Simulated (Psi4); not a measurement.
# MP4/DZP (Cartesian functions) run of [HO2]− (hydroperoxide(1-))

What is the energy difference between two shapes of [HO2]− (hydroperoxide(1-)) at MP4/DZP (Cartesian functions)? 

Program for the calculation: Psi4 1.11.

4 further runs of the same task are left out: 1 that didn't finish, 3 set aside as unsound or not needed.

## (1) The system as given

[HO2]−: 3 atoms, total charge -1, spin state singlet. SMILES: `[O-]O`. The coordinates come from a GFN2-xTB relaxation.

Bond lengths: O1–O2 1.458 Å, O2–H3 0.963 Å. Angles: O1–O2–H3 100.3°.

## (2) Energy and gradient at MP4/DZP (Cartesian functions)

run.py reads:

```python
import psi4

psi4.set_memory('1600 MB')
psi4.set_num_threads(1)
psi4.core.set_output_file('output.dat', False)

m = psi4.geometry("""
-1 1
O     -0.355040     1.013280    -0.080710
O     -0.244450    -0.436620    -0.180910
H      0.599490    -0.576670     0.261620
units angstrom
symmetry c1
""")

options = {'basis': 'DZP', 'scf_type': 'pk'}
psi4.set_options(options)

result, w = psi4.gradient("mp4", return_wfn=True)
print('gradient / Eh bohr^-1')
print(result.np.round(6))
print(f'energy = {w.energy():.10f} Eh')
for k, v in sorted(psi4.core.scalar_variables().items()):
    print(f'{k:45s} {v:18.10f}')
```

The run is started by

```sh
$ python run.py
```

output.dat, shortened:

```text
[...]
  Running in c1 symmetry.
[...]
  Nuclear repulsion =   29.875865342683984
[...]
  Multiplicity = 1
[...]
  Nalpha       = 9
  Nbeta        = 9
[...]
    Number of basis functions: 37
[...]
   @RHF iter   1:  -150.08043236634913   -9.24232e-01   1.23494e-02 DIIS/ADIIS
[...]
      * MP2 total energy:                   -150.581667399094
[...]
      * MP3 total energy:                   -150.585865983179
[...]
      * MP2 total energy:                   -150.581676845814
[...]
      * MP3 total energy:                   -150.585848902652
[...]
   @RHF iter  16:  -150.18473079322061   -8.52651e-14   5.46394e-11 DIIS
[...]
    Orbital Energies [Eh]
    ---------------------
    Doubly Occupied:
       1A    -20.286256     2A    -20.205565     3A     -1.090213
       4A     -0.785799     5A     -0.369065     6A     -0.267633
       7A     -0.235190     8A     -0.102431     9A     -0.074901
[...]
  @RHF Final Energy:  -150.18473079322061
   => Energetics <=
    Nuclear Repulsion Energy =             29.8898168371619875
    One-Electron Energy =                -273.3149861348642276
    Two-Electron Energy =                  93.2404385044816451
    Total Energy =                       -150.1847307932205808
[...]
 Multipole Moments:
 ------------------------------------------------------------------------------------
     Multipole            Electronic (a.u.)      Nuclear  (a.u.)        Total (a.u.)
 ------------------------------------------------------------------------------------
 L = 1.  Multiply by 2.5417464519 to convert [e a0] to [Debye]
 Dipole X            :         -0.2200631            0.8857596            0.6656965
 Dipole Y            :          0.1059213           -0.7892379           -0.6833166
 Dipole Z            :         -0.0000000            0.0000000            0.0000000
 Magnitude           :                                                    0.9539777
[...]
      * MP2 total energy:                   -150.581643783893
[...]
      * MP3 total energy:                   -150.585868948187
[...]
```

It took 9 s on 1 thread of Intel Xeon Platinum 8375C at 2.90GHz (Ice Lake), shared host; peak memory 0.23 GiB.

## (3) The distorted shape, same level

input.json reads:

```json
{
  "schema_name": "qcschema_input",
  "schema_version": 1,
  "molecule": {
    "schema_name": "qcschema_molecule",
    "schema_version": 2,
    "symbols": ["O", "O", "H"],
    "geometry": [-0.79048756, 1.9884662, -0.0939723, -0.52191779, -0.70839218, -0.16858814, 1.14541025, -1.02122878, 0.43949927],
    "molecular_charge": -1,
    "molecular_multiplicity": 1,
    "fix_symmetry": "c1"
  },
  "driver": "gradient",
  "model": {
    "method": "mp4",
    "basis": "DZP"
  },
  "keywords": {
    "scf_type": "pk"
  }
}
```

The run is started by

```sh
$ psi4 --qcschema input.json -n 1 --memory 1600MB
```

stdout, shortened:

```text
[...]
  Running in c1 symmetry.
[...]
  Nuclear repulsion =   30.255903983525840
[...]
  Multiplicity = 1
[...]
  Nalpha       = 9
  Nbeta        = 9
[...]
    Number of basis functions: 37
[...]
   @RHF iter   1:  -150.07948025432188   -8.82385e-01   1.24285e-02 ADIIS/DIIS
[...]
      * MP2 total energy:                   -150.579510661629
[...]
      * MP3 total energy:                   -150.584118423052
[...]
      * MP2 total energy:                   -150.579580588406
[...]
      * MP3 total energy:                   -150.584162153008
[...]
   @RHF iter  15:  -150.18429457511331    5.68434e-14   8.89437e-11 DIIS
[...]
    Orbital Energies [Eh]
    ---------------------
    Doubly Occupied:
       1A    -20.284761     2A    -20.200622     3A     -1.098220
       4A     -0.785246     5A     -0.371755     6A     -0.270977
       7A     -0.240400     8A     -0.097439     9A     -0.069127
[...]
  @RHF Final Energy:  -150.18429457511331
   => Energetics <=
    Nuclear Repulsion Energy =             30.2699490258278274
    One-Electron Energy =                -274.0713920491110684
    Two-Electron Energy =                  93.6171484481699281
    Total Energy =                       -150.1842945751133129
[...]
 Multipole Moments:
 ------------------------------------------------------------------------------------
     Multipole            Electronic (a.u.)      Nuclear  (a.u.)        Total (a.u.)
 ------------------------------------------------------------------------------------
 L = 1.  Multiply by 2.5417464519 to convert [e a0] to [Debye]
 Dipole X            :         -0.2129848            0.9049443            0.6919595
 Dipole Y            :          0.0958799           -0.7997729           -0.7038930
 Dipole Z            :         -0.0000000            0.0000000           -0.0000000
 Magnitude           :                                                    0.9870529
[...]
      * MP2 total energy:                   -150.579425717472
[...]
      * MP3 total energy:                   -150.584059716527
[...]
```

The result, in JSON:

```text
{
 "driver": "gradient",
 "model": {
  "method": "mp4",
  "basis": "DZP"
 },
 "success": true,
 "return_result": [0.00018399645238656987, -0.04697317289521082, 0.0, 0.016324831161156933, 0.049732711731322085, 0.0, -0.016508827613543494, -0.002759538836111246, 0.0],
 "properties": {
  "calcinfo_nbasis": 37,
  "calcinfo_nmo": 37,
  "calcinfo_nalpha": 9,
  "calcinfo_nbeta": 9,
  "calcinfo_natom": 3,
  "nuclear_repulsion_energy": 30.25590398352584,
  "return_energy": -150.59982944688863,
  "return_gradient": [0.00018399645238656987, -0.04697317289521082, 0.0, 0.016324831161156933, 0.049732711731322085, 0.0, -0.016508827613543494, -0.002759538836111246, 0.0],
  "mp2_same_spin_correlation_energy": -0.09923353994655017,
  "mp2_opposite_spin_correlation_energy": -0.29602731777542624,
  "mp2_singles_energy": 0.0,
  "mp2_doubles_energy": -0.3952608577219764,
  "mp2_correlation_energy": -0.3952608577219764,
  "mp2_total_energy": -150.57951066162877
 }
}
```

It took 9.3 s on 1 thread of Intel Xeon Platinum 8375C at 2.90GHz (Ice Lake), shared host; peak memory 0.22 GiB.

## (4) Results

At MP4/DZP (Cartesian functions):

```
                                 quantity          value
                first shape: total energy  -150.60218 Eh
          first shape: correlation energy     -417.6 mEh
    first shape: largest force on an atom     1.935 eV/Å
            distorted shape: total energy  -150.59983 Eh
      distorted shape: correlation energy     -415.6 mEh
distorted shape: largest force on an atom     2.692 eV/Å
   energy change with the atoms displaced       0.064 eV
```

With the atoms displaced the energy rises by 0.06 eV (6.2 kJ/mol). The first shape isn't relaxed at this level, so the change isn't measured from a minimum. The largest force (first shape) is 1.94 eV/Å: the shape isn't a stationary point for this species at this level.
